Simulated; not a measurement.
`Cc1ccco1` → `C=C1C=C1OC`  (isomerisation)

Calculated with an electronic-structure code (gas phase, PBE0-D4/def2-TZVP geometries, no zero-point term in ΔE). CCSD(T)/CBS adds triple-zeta CCSD(T) − MP2 to the extrapolated MP2 energy (def2 sets, frozen cores). DFT in def2-TZVPP. B3LYP here is the variant with VWN-RPA as its local correlation; programs differ in this. One conformer a species, not always the lowest.

`Cc1ccco1`:

Z-matrix (Å, degrees):
```
C
C 1 1.477
H 1 1.090 2 109.8
H 1 1.094 2 111.3 3 120.0
H 1 1.094 2 111.3 3 -120.0
C 2 1.356 1 133.5 3 0.1
O 2 1.356 1 116.9 3 -179.9
C 6 1.428 2 106.6 1 180.0
H 6 1.078 2 126.0 1 -0.0
C 7 1.354 2 107.5 1 180.0
H 8 1.078 6 127.6 2 180.0
H 10 1.077 7 116.1 2 -180.0
```

`C=C1C=C1OC`:

Z-matrix (Å, degrees):
```
C
O 1 1.430
H 1 1.091 2 110.4
H 1 1.088 2 106.1 3 -119.2
H 1 1.091 2 110.4 3 121.7
C 2 1.308 1 114.6 3 -58.9
C 6 1.421 2 149.1 1 0.6
C 6 1.317 2 147.3 1 -179.7
C 7 1.330 6 152.9 2 -0.2
H 8 1.076 6 150.3 2 0.1
H 9 1.082 7 120.8 6 0.1
H 9 1.082 7 120.9 6 -180.0
```

| level | ΔE (kcal/mol) |
| --- | --- |
| B3LYP | 70.2 |
| MP2/def2-QZVPP | 77.5 |
| SCS-MP2/def2-QZVPP | 74.7 |
| CCSD/CBS(def2) | 73.8 |

What does CCSD(T)/CBS give? (Estimate.)

The program gave: +74.6 kcal/mol. The listed levels differ from it by -4.4, 2.9, 0.1, -0.8 kcal/mol.

Largest T1 diagnostic among the species: 0.013.

The D4 term adds +0.8 kcal/mol with B3LYP and +0.4 kcal/mol with PBE0; it sums over pairs of atoms, weighted by their polarisabilities, and B3LYP, whose exchange is more repulsive, gets the larger term. In def2-TZVPP, CCSD(T) changes the Hartree–Fock value by +5.9 kcal/mol (the triples alone add +0.8 kcal/mol) and MP2 changes it by +8.9 kcal/mol.

CCSD(T)/CBS has its own doubt, a few kJ/mol and more with outer-core shells, so smaller differences from it don't rank the levels.

Wall times of runs on species here (12 atoms): PBE0-D4/def2-TZVPP single point (2 runs), 3 to 4 s each on 2 to 4 threads; MP2/def2-QZVPP single point (2 runs), 6.5 to 27 s each on 2 to 4 threads, plus one NVIDIA H100 GPU for one of the runs; PBE0-D4/def2-TZVP vibrational analysis, 82 s on one NVIDIA H100 GPU, with 2 threads; CCSD(T)/def2-TZVPP single point (2 runs), 7 s to 3.8 min each on 2 to 4 threads, plus one NVIDIA H100 GPU for one of the runs. They ran on AMD EPYC 7R13 or Arm Neoverse V1. The hosts and some GPUs were shared, so the times are rough. The program was a development build.
